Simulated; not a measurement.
Volume per atom (Å³) in related cells

A. Se (P3₁21)
B. Te (P3₁21)

Plane-wave PAW calculations with the program, its PAW set soft_1. Each column's cells are at rest at that level; cells on a host keep its relaxed lattice. No structure search was made; lower ones may exist.

| system | PBE+D3(BJ) |
|---|---|
| A | 24.51 |
| B | 32.10 |

With PBE+D3(BJ) the value of B exceeds that of A by 7.59 Å³.
